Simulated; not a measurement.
**Lattice constants (Å) in related cells**

A. MgF2 (rutile, P4₂/mnm)
B. TiO2 (rutile, P4₂/mnm)

Plane-wave PAW calculations with the program, its default PAW set. Each column's cells are at rest at that level; cells on a host keep its relaxed lattice. No structure search was made; lower ones may exist. Distinct lengths of the conventional cell; for sheets those of the run's cell.

```tsv
system	PBE
A	4.698, 3.093
B	4.643, 2.964
```

With PBE the first length of A exceeds that of B by 0.055 Å.
